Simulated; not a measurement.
in.yaml

```yaml
crystal:
  periodic: [false, false, false]
  atoms:
    - {symbol: Si, position_ang: [0.000000, 0.000000, -1.757378]}
    - {symbol: B, position_ang: [0.000000, 0.000000, 5.030622]}
    - {symbol: H, position_ang: [0.000000, 0.000000, -3.273243]}
basis:
  gaussian: {orbitals: cc-pVDZ}
correlation: {method: fic_mrcisd_q, electrons: outside_noble_gas, active_space: {window: {electrons: 2, orbitals: 2}}}
```

```sh
$ dft run in.yaml --threads 1 --pin off --events-out ev --progress --plain --max-ram 2393MiB
```

Task: Roughly how long does this take on 1 thread of Arm Neoverse V1, shared host, and how much host memory?

Result: 1.4 s wall and 0.23 GiB.

```
362 factors; integrals over basis functions are off by at most 1.4e-3 eV
mean field evaluation 1: about -8535.4086 eV, gradient 1.1e1 eV
mean field evaluation 2: about -8535.4096 eV, gradient 1.1e1 eV
mean field evaluation 4: about -8533.1547 eV, gradient 2.0e1 eV
mean field evaluation 8: about -8538.9062 eV, gradient 1.1e-1 eV
mean field evaluation 16: about -8538.8753 eV, gradient 1.9e0 eV
mean field evaluation 32: about -8538.9221 eV, gradient 1.8e-3 eV
mean field evaluation 64: about -8538.8946 eV, gradient 2.8e-1 eV
mean field evaluation 96: about -8538.9219 eV, gradient 9.3e-3 eV
mean field evaluation 128: about -8537.8363 eV, gradient 9.7e0 eV
mean field -8538.92206044 eV, -313.7995978318 hartree, gradient 2.5e-6 eV, S^2 0.000000; 11 other end points of the search recorded, 0 dependent functions left out; unrestricted orbitals would lower it
reference -8538.90600306 eV, -313.7990077340 hartree; 10, 10 occupied and 27, 27 virtual orbitals, 362 factors
state -8543.06046289 eV, -313.9516813170 hartree
contracted CI cycle   1: correlation 0.00000000 eV, 0.0000000000 hartree, residual 1.23e1 eV
contracted CI cycle   2: correlation -3.75404659 eV, -0.1379586677 hartree, residual 2.06e0 eV
contracted CI cycle   3: correlation -3.88583271 eV, -0.1428017182 hartree, residual 5.90e-1 eV
contracted CI cycle   4: correlation -3.89497187 eV, -0.1431375761 hartree, residual 1.54e-1 eV
contracted CI cycle   5: correlation -3.89546181 eV, -0.1431555811 hartree, residual 3.11e-2 eV
contracted CI cycle   6: correlation -3.89548295 eV, -0.1431563579 hartree, residual 7.81e-3 eV
contracted CI cycle   7: correlation -3.89548456 eV, -0.1431564172 hartree, residual 2.88e-3 eV
contracted CI cycle   8: correlation -3.89548477 eV, -0.1431564247 hartree, residual 7.59e-4 eV
contracted CI cycle   9: correlation -3.89548478 eV, -0.1431564253 hartree, residual 2.18e-4 eV
state -8543.06046289 eV, -313.9516813170 hartree; corrected -8547.45370550 eV, -314.1131300051 hartree
Total energy: -8547.45370550 eV, -314.1131300051 hartree
```

Natural occupations: 1.0000 1.0000.
